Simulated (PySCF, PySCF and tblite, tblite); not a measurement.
**1,3-Pentadiene, (E)- (C₅H₈): conformers and averaged spectra**

Aim: find the conformers of 1,3-Pentadiene, (E)- (C₅H₈) (`C=C/C=C/C`), weigh them, and average their properties.

Programs: PySCF 2.14.0 with density-fitted response routines of our own, and tblite 0.8.0. All values are computed, except where a source is named. Atoms count from 0 throughout.

## (1) The molecule as given

13 atoms, charge 0, multiplicity 1; geometry from: MMFF94s geometry.

Bonds of the start (Å): C0–C1 1.35, C0–H5 1.07, C0–H6 1.09, C1–C2 1.43, C1–H7 1.09, C2–C3 1.35, C2–H8 1.09, C3–C4 1.49, C3–H9 1.09, C4–H10 1.10, C4–H11 1.09, C4–H12 1.10.

## (2) GFN2-xTB relaxation, conformer 1

What the job is given:

```
{"job": {"xc": "GFN2-xTB", "basis": "xTB", "kind": "relax"}, "charge": 0, "multiplicity": 1}
C      2.570300     0.431800     0.701300
C      1.493800    -0.310500     0.379500
C      0.172800     0.218100     0.283100
C     -0.900800    -0.525100    -0.042700
C     -2.291800    -0.000700    -0.145700
H      3.543300    -0.012800     0.770900
H      2.482700     1.503100     0.890100
H      1.643100    -1.374100     0.211500
H      0.040200     1.283400     0.464700
H     -0.785200    -1.598900    -0.215100
H     -2.676000    -0.179900    -1.164300
H     -2.344600     1.073100     0.046800
H     -2.952100    -0.506900     0.569100
```

Command:

```sh
OMP_NUM_THREADS=1 python ens_run.py task.json out
```

One launch serves the whole session.

Standard output:

```text
step      E/eV     max force
  0    -400.62159    1.388
  1    -400.64209    0.850
  2    -400.65295    0.176
  3    -400.65554    0.113
  4    -400.65737    0.098
  5    -400.65795    0.072
  6    -400.65846    0.070
  7    -400.65882    0.068
  8    -400.65904    0.031
  9    -400.65904    0.031
 10    -400.65909    0.020
 11    -400.65915    0.019
 12    -400.65918    0.019
 13    -400.65921    0.012
 14    -400.65923    0.011
 15    -400.65925    0.013
 16    -400.65927    0.016
 17    -400.65928    0.009
 18    -400.65928    0.005
 19    -400.65929    0.004
 20    -400.65929    0.003
```

Relaxing gained 0.038 eV and moved the atoms by 0.02 Å on average (rms).

**GFN2-xTB relaxation, conformer 2**

What the job is given:

```
{"job": {"xc": "GFN2-xTB", "basis": "xTB", "kind": "relax"}, "charge": 0, "multiplicity": 1}
C     -2.278100     0.397500    -0.488600
C     -1.535900    -0.658500    -0.198200
C     -0.172200    -0.601300     0.324200
C      0.774400     0.220700    -0.164400
C      2.173400     0.243200     0.373500
H     -3.308600     0.271000    -0.846800
H     -1.919500     1.419300    -0.383500
H     -1.949300    -1.656200    -0.275800
H      0.055800    -1.306800     1.117300
H      0.550900     0.894300    -0.969500
H      2.408100     1.245400     0.734700
H      2.873300    -0.003500    -0.434600
H      2.323300    -0.464800     1.193900
```

Standard output:

```text
step      E/eV     max force
  0    -400.50189    1.452
  1    -400.52135    0.914
  2    -400.53296    0.276
  3    -400.53616    0.124
  4    -400.53787    0.085
  5    -400.53845    0.076
  6    -400.53928    0.085
  7    -400.54001    0.107
  8    -400.54072    0.076
  9    -400.54127    0.058
 10    -400.54191    0.060
 11    -400.54288    0.111
 12    -400.54433    0.128
 13    -400.54606    0.108
 14    -400.54781    0.105
 15    -400.54948    0.098
 16    -400.55116    0.122
 17    -400.55275    0.111
 18    -400.55412    0.102
 19    -400.55539    0.086
 20    -400.55662    0.095
 21    -400.55766    0.088
 22    -400.55832    0.055
 23    -400.55871    0.045
 24    -400.55905    0.052
 25    -400.55945    0.064
 26    -400.55984    0.062
 27    -400.56010    0.045
 28    -400.56027    0.041
 29    -400.56047    0.035
 30    -400.56047    0.035
 31    -400.56056    0.031
 32    -400.56069    0.024
 33    -400.56078    0.032
 34    -400.56096    0.030
 35    -400.56107    0.034
 36    -400.56121    0.041
 37    -400.56134    0.041
 38    -400.56149    0.036
 39    -400.56166    0.041
 40    -400.56187    0.047
 41    -400.56209    0.040
 42    -400.56228    0.037
 43    -400.56246    0.043
 44    -400.56270    0.049
 45    -400.56302    0.063
 46    -400.56330    0.051
 47    -400.56346    0.027
 48    -400.56356    0.032
 49    -400.56366    0.039
 50    -400.56378    0.038
 51    -400.56390    0.037
 52    -400.56399    0.031
 53    -400.56407    0.029
 54    -400.56415    0.033
 55    -400.56426    0.035
 56    -400.56440    0.040
 57    -400.56453    0.033
 58    -400.56466    0.034
 59    -400.56480    0.040
 60    -400.56495    0.032
 61    -400.56509    0.032
 62    -400.56521    0.032
 63    -400.56536    0.036
 64    -400.56558    0.044
 65    -400.56586    0.041
 66    -400.56611    0.041
 67    -400.56629    0.035
 68    -400.56647    0.032
 69    -400.56665    0.037
 70    -400.56678    0.032
 71    -400.56690    0.027
 72    -400.56698    0.023
 73    -400.56706    0.024
 74    -400.56714    0.022
 75    -400.56722    0.019
 76    -400.56726    0.014
 77    -400.56729    0.014
 78    -400.56733    0.017
 79    -400.56737    0.018
 80    -400.56740    0.013
 81    -400.56741    0.007
 82    -400.56742    0.006
 83    -400.56742    0.006
 84    -400.56743    0.007
 85    -400.56743    0.008
 86    -400.56744    0.007
 87    -400.56744    0.006
 88    -400.56745    0.006
 89    -400.56746    0.006
 90    -400.56746    0.007
 91    -400.56747    0.008
 92    -400.56748    0.007
 93    -400.56749    0.006
 94    -400.56749    0.006
 95    -400.56750    0.006
 96    -400.56750    0.005
 97    -400.56750    0.004
```

Gain 0.066 eV; displacement 0.25 Å root mean square.

## (3) DFT optimisation, conformer 1: PBE0-D3(BJ)/def2-SVP

What the job is given:

```
{"job": {"kind": "geom", "xc": "PBE0", "basis": "def2-SVP", "d3": "d3bj", "grid": 1, "maxiter": 40}, "charge": 0, "multiplicity": 1}
C      2.565007     0.428211     0.698490
C      1.503505    -0.309459     0.389523
C      0.162581     0.216938     0.277968
C     -0.901581    -0.522040    -0.031150
C     -2.291385    -0.000248    -0.150098
H      3.552432     0.006539     0.774570
H      2.480557     1.486111     0.886977
H      1.614837    -1.370574     0.204717
H      0.047401     1.277662     0.462688
H     -0.782480    -1.582721    -0.215357
H     -2.680203    -0.186702    -1.151499
H     -2.327322     1.068239     0.047797
H     -2.947738    -0.511469     0.554606
```

Standard output:

```text
step   0  E = -194.93030086  max force = 0.013575
step   1  E = -194.93197762  max force = 0.002696
step   2  E = -194.93198042  max force = 0.001510
step   3  E = -194.93199758  max force = 0.000586
step   4  E = -194.93199549  max force = 0.000325
step   5  E = -194.93199891  max force = 0.000129
optimisation converged
```

Run time: 23 s. Hardware: 1 thread of Arm Neoverse V1, shared host.

Relaxing gained 0.046 eV and moved the atoms by 0.03 Å on average (rms).

## (4) DFT optimisation, conformer 2: PBE0-D3(BJ)/def2-SVP

What the job is given:

```
{"job": {"kind": "geom", "xc": "PBE0", "basis": "def2-SVP", "d3": "d3bj", "grid": 1, "maxiter": 40}, "charge": 0, "multiplicity": 1}
C     -2.241607     0.361047    -0.626898
C     -1.568387    -0.641515    -0.072604
C     -0.167126    -0.631369     0.309598
C      0.740014     0.273788    -0.052189
C      2.169492     0.244649     0.365202
H     -3.283756     0.267762    -0.879886
H     -1.784742     1.311706    -0.842185
H     -2.090928    -1.566259     0.140656
H      0.145500    -1.458019     0.936501
H      0.462622     1.096226    -0.697179
H      2.419540     1.155070     0.910585
H      2.818080     0.200415    -0.510068
H      2.376911    -0.613015     1.000739
```

Standard output:

```text
step   0  E = -194.92465063  max force = 0.013851
step   1  E = -194.92645106  max force = 0.002171
step   2  E = -194.92648136  max force = 0.000955
step   3  E = -194.92650537  max force = 0.001972
step   4  E = -194.92655229  max force = 0.001953
step   5  E = -194.92661611  max force = 0.001892
step   6  E = -194.92663091  max force = 0.001387
step   7  E = -194.92665653  max force = 0.000561
step   8  E = -194.92665854  max force = 0.000434
optimisation converged
```

Wall time 34 s (1 thread of Arm Neoverse V1, shared host).

The energy fell by 0.055 eV, and the atoms moved 0.15 Å (root mean square).

## (5) Shieldings, conformer 1: PBE0/pcSseg-1

What the job is given:

```
{"job": {"xc": "PBE0", "basis": "pcSseg-1", "kind": "nmr", "pop": true}, "charge": 0, "multiplicity": 1}
C      2.624182     0.472363     0.687821
C      1.542374    -0.258025     0.381641
C      0.193793     0.269876     0.274868
C     -0.884062    -0.470408    -0.033315
C     -2.277204     0.042213    -0.150527
H      3.618087     0.024244     0.755507
H      2.546744     1.546950     0.881397
H      1.658715    -1.332705     0.194003
H      0.068031     1.344454     0.461368
H     -0.737735    -1.543342    -0.216544
H     -2.686811    -0.142245    -1.158461
H     -2.331837     1.122669     0.048108
H     -2.952443    -0.470978     0.555400
```

Standard output:

```text
coarse grid: 10392 points
cycle   1  E = -194.9742479392  dE =  3.826e-01  |g| = 3.429e-01  |ddm| = 3.105e+00
cycle   2  E = -194.9772738194  dE = -3.026e-03  |g| = 3.382e-01  |ddm| = 6.194e-01
cycle   3  E = -195.0083540080  dE = -3.108e-02  |g| = 3.140e-02  |ddm| = 3.113e-01
cycle   4  E = -195.0083678290  dE = -1.382e-05  |g| = 3.081e-02  |ddm| = 4.822e-02
cycle   5  E = -195.0086124706  dE = -2.446e-04  |g| = 3.276e-03  |ddm| = 2.595e-02
cycle   6  E = -195.0086146879  dE = -2.217e-06  |g| = 1.424e-03  |ddm| = 3.755e-03
final grid: 99016 points
cycle   7  E = -195.0386809276  dE = -2.043e-05  |g| = 7.267e-03  |ddm| = 2.544e-02
cycle   8  E = -195.0386739477  dE =  6.980e-06  |g| = 8.823e-03  |ddm| = 1.389e-02
cycle   9  E = -195.0386946511  dE = -2.070e-05  |g| = 1.866e-03  |ddm| = 8.517e-03
cycle  10  E = -195.0386955968  dE = -9.457e-07  |g| = 1.115e-04  |ddm| = 1.554e-03
cycle  11  E = -195.0386955982  dE = -1.392e-09  |g| = 8.497e-05  |ddm| = 1.597e-04
cycle  12  E = -195.0386955999  dE = -1.688e-09  |g| = 2.208e-05  |ddm| = 7.556e-05
cycle  13  E = -195.0386956000  dE = -1.143e-10  |g| = 5.707e-06  |ddm| = 2.082e-05
converged SCF energy = -195.0386956000

GIAO shielding tensors (ppm)
atom      isotropic    diamagn.    paramagn.     s11        s22        s33       span
  0 C       62.261     253.800    -191.540    -44.913     73.937    157.758    202.671
  1 C       38.803     254.739    -215.936    -76.279     45.570    147.117    223.396
  2 C       44.243     256.131    -211.888    -59.861     62.719    129.871    189.732
  3 C       45.360     256.503    -211.142    -61.399     46.978    150.502    211.902
  4 C      162.853     246.836     -83.983    149.657    155.195    183.707     34.050
  5 H       26.061      28.222      -2.161     23.798     25.187     29.198      5.400
  6 H       25.968      30.745      -4.777     23.198     25.207     29.498      6.300
  7 H       24.908      31.671      -6.763     22.475     23.832     28.416      5.941
  8 H       25.093      33.826      -8.733     22.056     24.157     29.066      7.010
  9 H       25.482      33.073      -7.591     23.748     23.921     28.778      5.030
 10 H       29.305      28.047       1.258     25.679     27.103     35.131      9.452
 11 H       29.549      29.658      -0.109     26.045     28.815     33.788      7.744
 12 H       29.305      27.643       1.663     25.681     27.103     35.132      9.451
```

It took 15 s on 1 thread of Arm Neoverse V1, shared host.

In short: HOMO -6.46 eV, LUMO -0.63 eV; dipole 0.68 D.

Orbitals, density, ELF and potential are computed afterwards from the orbital file.

Frontier orbitals at PBE0/pcSseg-1, with the share of their density that lies nearest to each atom:

```csv
orbital,energy (eV),lies on
HOMO,-6.46,"C0, C3 about 25 % each; C2 17 %; C1 12 %"
LUMO,-0.63,"C0, C3 about 23 % each; C1, C2 about 14 % each"
```

ELF in a plane through or near 11 of the atoms.

Ten even steps from '0' (0.00) to '9' (1.00):
```
0000000000000000000000000000
0000000000000000000000000000
0000000000000000000000000000
0000000001420004410000000000
0000000009992059981000000000
0000000019995089992000000000
0000131019996089991000000000
0002998207994059961110000000
0006999735326362265442000000
0007999838539384395463000000
0004999388576757582053000000
0000245644226562157641000000
0000016997019992079971000000
0000029999019993089992000000
0000019998019992079981000000
0000003882004850017730000000
0000000000000000000000000000
0000000000000000000000000000
0000000000000000000000000000
0000000000000000000000000000
```
The map spans 12.4 Å across and 8.3 Å up, centred on the molecule. Atoms in the plane (x, y in Å): C0 (-2.7, -0.2), C1 (-1.5, 0.4), C2 (-0.2, -0.2), C3 (1.0, 0.5), C4 (2.3, -0.2), H5 (-3.6, 0.3), H6 (-2.7, -1.3), H7 (-1.5, 1.5), H8 (-0.2, -1.3), H9 (0.9, 1.6), H11 (2.3, -1.3).

On the surface of density 0.002 e/bohr³ the electrostatic potential runs from -0.80 V near C0 to 0.72 V near H9.

## (6) Single-point energy, conformer 1: TPSS/def2-TZVP

The job, as its differences from that of step 5:

```diff
@@ -1,2 +1,2 @@
-{"job": {"xc": "PBE0", "basis": "pcSseg-1", "kind": "nmr", "pop": true}, "charge": 0, "multiplicity": 1}
+{"job": {"xc": "TPSS", "basis": "def2-TZVP", "kind": "sp"}, "charge": 0, "multiplicity": 1}
 C      2.624182     0.472363     0.687821
```

Standard output:

```text
coarse grid: 45680 points
cycle   1  E = -195.3459708511  dE =  2.246e-01  |g| = 5.053e-01  |ddm| = 2.598e+00
cycle   2  E = -195.2973498084  dE =  4.862e-02  |g| = 6.509e-01  |ddm| = 1.103e+00
cycle   3  E = -195.4164750293  dE = -1.191e-01  |g| = 7.410e-02  |ddm| = 7.549e-01
cycle   4  E = -195.4165470337  dE = -7.200e-05  |g| = 7.413e-02  |ddm| = 1.093e-01
cycle   5  E = -195.4180034563  dE = -1.456e-03  |g| = 1.109e-02  |ddm| = 5.246e-02
cycle   6  E = -195.4180171343  dE = -1.368e-05  |g| = 8.640e-03  |ddm| = 1.512e-02
cycle   7  E = -195.4180392320  dE = -2.210e-05  |g| = 1.088e-03  |ddm| = 7.219e-03
cycle   8  E = -195.4180395413  dE = -3.094e-07  |g| = 4.460e-04  |ddm| = 1.373e-03
final grid: 99016 points
cycle   9  E = -195.4180299196  dE = -1.410e-08  |g| = 7.274e-04  |ddm| = 6.456e-03
cycle  10  E = -195.4180296580  dE =  2.616e-07  |g| = 1.245e-03  |ddm| = 1.399e-03
cycle  11  E = -195.4180300404  dE = -3.824e-07  |g| = 2.194e-04  |ddm| = 8.913e-04
cycle  12  E = -195.4180300545  dE = -1.405e-08  |g| = 2.818e-05  |ddm| = 1.790e-04
cycle  13  E = -195.4180300546  dE = -1.539e-10  |g| = 1.723e-05  |ddm| = 3.506e-05
converged SCF energy = -195.4180300546
```

Wall time 26 s (1 thread of Arm Neoverse V1, shared host).

Key values: HOMO -5.46 eV, LUMO -1.41 eV; dipole 0.68 D.

## (7) Shieldings, conformer 2: PBE0/pcSseg-1

What the job is given:

```
{"job": {"xc": "PBE0", "basis": "pcSseg-1", "kind": "nmr", "pop": false}, "charge": 0, "multiplicity": 1}
C     -2.344280     0.334870    -0.461797
C     -1.635837    -0.719060    -0.035267
C     -0.237872    -0.700154     0.398940
C      0.707039     0.151572    -0.028576
C      2.119448     0.170532     0.445405
H     -3.380020     0.225610    -0.792194
H     -1.917474     1.342243    -0.484345
H     -2.136002    -1.694020     0.015862
H      0.050716    -1.471984     1.123912
H      0.436416     0.888327    -0.795972
H      2.373387     1.146172     0.894234
H      2.824592     0.022213    -0.389998
H      2.308220    -0.609131     1.198017
```

Standard output:

```text
coarse grid: 10392 points
cycle   1  E = -194.9676961499  dE =  3.786e-01  |g| = 3.475e-01  |ddm| = 3.095e+00
cycle   2  E = -194.9703698408  dE = -2.674e-03  |g| = 3.444e-01  |ddm| = 6.301e-01
cycle   3  E = -195.0025446774  dE = -3.217e-02  |g| = 1.346e-02  |ddm| = 3.107e-01
cycle   4  E = -195.0025568821  dE = -1.220e-05  |g| = 1.207e-02  |ddm| = 2.144e-02
cycle   5  E = -195.0025890436  dE = -3.216e-05  |g| = 4.179e-03  |ddm| = 1.208e-02
cycle   6  E = -195.0025934774  dE = -4.434e-06  |g| = 6.897e-04  |ddm| = 3.829e-03
final grid: 99016 points
cycle   7  E = -195.0332164029  dE = -2.329e-05  |g| = 6.744e-03  |ddm| = 2.730e-02
cycle   8  E = -195.0332155199  dE =  8.830e-07  |g| = 7.066e-03  |ddm| = 1.155e-02
cycle   9  E = -195.0332286608  dE = -1.314e-05  |g| = 8.077e-04  |ddm| = 5.968e-03
cycle  10  E = -195.0332288246  dE = -1.639e-07  |g| = 2.041e-04  |ddm| = 8.269e-04
cycle  11  E = -195.0332288351  dE = -1.050e-08  |g| = 4.336e-05  |ddm| = 1.889e-04
cycle  12  E = -195.0332288355  dE = -3.248e-10  |g| = 2.375e-05  |ddm| = 5.505e-05
converged SCF energy = -195.0332288355

GIAO shielding tensors (ppm)
atom      isotropic    diamagn.    paramagn.     s11        s22        s33       span
  0 C       64.321     255.776    -191.455    -45.491     72.780    165.674    211.165
  1 C       41.393     254.695    -213.302    -80.914     49.836    155.257    236.170
  2 C       48.066     256.362    -208.296    -63.314     69.128    138.384    201.699
  3 C       49.513     257.332    -207.819    -60.112     47.935    160.717    220.829
  4 C      162.568     246.951     -84.384    148.482    155.376    183.845     35.363
  5 H       26.079      28.125      -2.046     23.901     25.170     29.166      5.265
  6 H       25.607      32.412      -6.805     22.947     24.601     29.273      6.326
  7 H       25.022      29.605      -4.583     23.192     24.223     27.651      4.459
  8 H       25.290      32.513      -7.223     23.008     24.293     28.568      5.560
  9 H       25.077      34.063      -8.986     23.016     23.482     28.733      5.717
 10 H       29.399      28.344       1.055     25.583     27.228     35.387      9.804
 11 H       29.231      28.129       1.101     25.682     27.052     34.959      9.277
 12 H       29.531      29.408       0.123     26.120     28.704     33.768      7.648
```

Wall time 7.7 s (1 thread of Arm Neoverse V1, shared host).

Key values: HOMO -6.52 eV, LUMO -0.71 eV; dipole 0.56 D.

## (8) Single-point energy, conformer 2: TPSS/def2-TZVP

The job, as its differences from that of step 7:

```diff
@@ -1,2 +1,2 @@
-{"job": {"xc": "PBE0", "basis": "pcSseg-1", "kind": "nmr", "pop": false}, "charge": 0, "multiplicity": 1}
+{"job": {"xc": "TPSS", "basis": "def2-TZVP", "kind": "sp"}, "charge": 0, "multiplicity": 1}
 C     -2.344280     0.334870    -0.461797
```

Standard output:

```text
coarse grid: 45680 points
cycle   1  E = -195.3391882147  dE =  2.233e-01  |g| = 5.091e-01  |ddm| = 2.586e+00
cycle   2  E = -195.2876587339  dE =  5.153e-02  |g| = 6.629e-01  |ddm| = 1.181e+00
cycle   3  E = -195.4115022508  dE = -1.238e-01  |g| = 4.047e-02  |ddm| = 8.052e-01
cycle   4  E = -195.4111958628  dE =  3.064e-04  |g| = 5.317e-02  |ddm| = 7.936e-02
cycle   5  E = -195.4119302053  dE = -7.343e-04  |g| = 1.141e-02  |ddm| = 4.014e-02
cycle   6  E = -195.4119634584  dE = -3.325e-05  |g| = 3.014e-03  |ddm| = 1.161e-02
cycle   7  E = -195.4119656532  dE = -2.195e-06  |g| = 6.517e-04  |ddm| = 2.469e-03
final grid: 99016 points
cycle   8  E = -195.4120050300  dE =  2.016e-07  |g| = 1.202e-03  |ddm| = 6.886e-03
cycle   9  E = -195.4120032013  dE =  1.829e-06  |g| = 2.746e-03  |ddm| = 3.062e-03
cycle  10  E = -195.4120054100  dE = -2.209e-06  |g| = 3.656e-04  |ddm| = 2.260e-03
cycle  11  E = -195.4120054447  dE = -3.476e-08  |g| = 2.640e-05  |ddm| = 2.423e-04
cycle  12  E = -195.4120054449  dE = -1.691e-10  |g| = 9.624e-06  |ddm| = 3.588e-05
converged SCF energy = -195.4120054449
```

Wall time 25 s (1 thread of Arm Neoverse V1, shared host).

This run: HOMO -5.49 eV, LUMO -1.52 eV; dipole 0.56 D.

(Continued in part 2 of 2.)
